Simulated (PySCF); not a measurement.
Isomers of C4H8. All species are isolated molecules in the gas phase. One relaxed conformer stands for each flexible species; it need not be the lowest. Strings in code marks are SMILES.

The S1–T1 gap (TDA) from two functionals at the same geometries (CAM-B3LYP-D3(BJ)/def2-TZVP), both in PySCF: PBE-D3(BJ)/def2-TZVP and CAM-B3LYP-D3(BJ)/def2-TZVP. Excitations are Tamm–Dancoff values on a coarser integration grid. The basis has no diffuse functions, so Rydberg states are missing or too high.

```json
[
 {"species": "`C(C)C=C` (C–C–C–C torsion 120°)", "PBE-D3(BJ)/def2-TZVP (eV)": "2.43", "CAM-B3LYP-D3(BJ)/def2-TZVP (eV)": "3.39"},
 {"species": "`C=C(C)C`", "PBE-D3(BJ)/def2-TZVP (eV)": "1.99", "CAM-B3LYP-D3(BJ)/def2-TZVP (eV)": "2.93"},
 {"species": "`C/C=C/C`", "PBE-D3(BJ)/def2-TZVP (eV)": "2.26", "CAM-B3LYP-D3(BJ)/def2-TZVP (eV)": "3.15"},
 {"species": "`C1CCC1`", "PBE-D3(BJ)/def2-TZVP (eV)": "0.22", "CAM-B3LYP-D3(BJ)/def2-TZVP (eV)": "0.28"}
]
```

Over these rows, drawn at random from the members with no instability flagged (it was tested for open shells, ions and some series alone), PBE minus CAM-B3LYP-D3(BJ): mean -0.71 eV, from -0.96 eV to -0.07 eV.
